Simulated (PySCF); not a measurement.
C6H2.
Atom-mapped SMILES: `[CH:1]#[C:2][C:3]#[C:4][C:5]#[CH:6]` (hydrogens: H7 on C1; H8 on C6)

Theory: PBE0/6-31G* geometry optimisation, gas phase in PySCF 2.14.0.

(1) Give the optimised bond lengths and angles.

Results:

(1) 
| bond | length (Å) | order |
| --- | --- | --- |
| C1≡C2, C5≡C6 | 1.214 | triple |
| C2–C3, C4–C5 | 1.359 | single |
| C3≡C4 | 1.222 | triple |
| C1–H7, C6–H8 | 1.067 | single |

Bonds in one row agree within 0.01 Å and their mean is given. Orders are formal, as drawn. A selection of angles:
| angle | degrees |
| --- | --- |
| C2–C1–H7 | 179.9 |
| C1–C2–C3 | 180.0 |
| C2–C3–C4 | 179.9 |

The 5 C–C bonds span 1.214 Å (C5≡C6, drawn triple) to 1.359 Å (C4–C5, drawn single), a spread of 0.145 Å.

Point group: D∞h (every atom within 0.08 Å of its image). Not checked by PBE0/6-31G* frequencies.

Hardware: one thread of an Arm Neoverse N1, no GPU (shared host). Cost: 8.3 s of wall time, 0.39 GiB resident at most. This is the geometry optimisation.
